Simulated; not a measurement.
Input (r2SCAN/def2-TZVPD):

Input:
```yaml
crystal:
  periodic: [false, false, false]
  atoms:
    - {symbol: C, position_ang: [0.00000000, 0.00000000, 0.00000000]}
basis:
  gaussian:
    orbitals: def2-TZVPD
hamiltonian:
  xc: {name: r2SCAN}
total_charge: 1
magnetization: {spin_polarized: true, initial_magnetization: 1}
scf: {lower_state_search: full}
```

End of the output:

```
integrals: 0.00 GiB planned
174 factors; their error is unknown
mean field: 0.07 GiB planned
mean field evaluation 1: about -1017.6276 eV, gradient 6.9e0 eV
mean field evaluation 2: about -1017.8180 eV, gradient 1.5e0 eV
mean field evaluation 4: about -1017.8262 eV, gradient 9.7e-3 eV
mean field evaluation 8: about -1017.8207 eV, gradient 1.2e-3 eV
mean field evaluation 16: about -1017.8432 eV, gradient 1.3e-1 eV
mean field evaluation 32: about -1017.8258 eV, gradient 2.5e-1 eV
mean field evaluation 64: about -1017.8207 eV, gradient 3.1e-5 eV
mean field -1017.82067564 eV, -37.4042199263 hartree, gradient 1.4e-5 eV, S^2 0.754545; 5 other end points of the search recorded, 0 dependent functions left out
reference -1017.82068353 eV, -37.4042202159 hartree; 3, 2 occupied and 34, 35 virtual orbitals, 174 factors
Total energy: -1017.82068353 eV, -37.4042202159 hartree
```
